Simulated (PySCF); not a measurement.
Several species in one continuum solvent.

All values: wB97X-D/pcSseg-2 (PySCF, non-relativistic), each on one gas-phase PBE0-D3(BJ)/def2-TZVP geometry that isn't relaxed in the solvent. The solvent is an IEF-PCM continuum (van der Waals radii × 1.2). The model holds no explicit solvent molecules, cavitation or dispersion. Spin–orbit coupling is left out although an atom past zinc is present.

Problem. Order them by E(solvent) − E(gas) in chloroform (ε = 4.711), most negative first (kcal/mol).
A. `BrBr`
B. `[O:1]=[N:2][O:3][OH:4]` with O1–N2–O3–O4 0°, N2–O3–O4–H 0°
C. `C=C=CCl`
D. `N#CC#[C][Na]`
E. `O=C1CCC(=O)O1`
F. 2-chloropropionitrile (`C[C@@H](Cl)C#N`)
G. `C#CCCl` (propargyl chloride)

Solution. D (-14.6), E (-7.6), F (-4.8), G (-3.2), B (-2.1), C (-1.9), A (-0.7).

```json
{"SMILES": "N#CC#[C][Na]", "charge": "0", "ΔE (kcal/mol)": "-14.6", "polarisation term (kcal/mol)": "-15.9", "HOMO shift (eV)": "-0.71", "dipole gas (D)": "13.27", "dipole solvent (D)": "14.77", "atoms": "5"}
{"SMILES": "O=C1CCC(=O)O1", "charge": "0", "ΔE (kcal/mol)": "-7.6", "polarisation term (kcal/mol)": "-8.8", "HOMO shift (eV)": "-0.01", "dipole gas (D)": "4.63", "dipole solvent (D)": "5.55", "atoms": "11"}
{"SMILES": "C[C@@H](Cl)C#N", "charge": "0", "ΔE (kcal/mol)": "-4.8", "polarisation term (kcal/mol)": "-5.5", "HOMO shift (eV)": "+0.14", "dipole gas (D)": "3.71", "dipole solvent (D)": "4.48", "atoms": "9"}
{"SMILES": "C#CCCl", "charge": "0", "ΔE (kcal/mol)": "-3.2", "polarisation term (kcal/mol)": "-3.6", "HOMO shift (eV)": "+0.04", "dipole gas (D)": "1.78", "dipole solvent (D)": "2.16", "atoms": "7"}
{"SMILES": "O=NOO", "charge": "0", "ΔE (kcal/mol)": "-2.1", "polarisation term (kcal/mol)": "-2.3", "HOMO shift (eV)": "+0.14", "dipole gas (D)": "0.87", "dipole solvent (D)": "1.04", "atoms": "5"}
{"SMILES": "C=C=CCl", "charge": "0", "ΔE (kcal/mol)": "-1.9", "polarisation term (kcal/mol)": "-2.1", "HOMO shift (eV)": "+0.02", "dipole gas (D)": "1.77", "dipole solvent (D)": "2.20", "atoms": "7"}
{"SMILES": "BrBr", "charge": "0", "ΔE (kcal/mol)": "-0.7", "polarisation term (kcal/mol)": "-0.8", "HOMO shift (eV)": "+0.05", "dipole gas (D)": "0.00", "dipole solvent (D)": "0.00", "atoms": "2"}
```

Over the 7 neutral species the correlation coefficient of ΔE with the squared gas-phase dipole is -0.93. The polarisation term is half the interaction of the solute with the induced surface charges.

The pairwise dispersion term of wB97X-D wasn't added to the energies; at a given geometry it leaves orbitals and properties as they are.

Time and hardware: 14 timed runs behind this (wB97X-D/pcSseg-2 NMR shielding; inputs of 2 to 11 atoms) needed 5 to 49 s of wall time each (median 22 s), on one thread of various AMD EPYC and Arm Neoverse processors. The hosts were shared with other jobs.
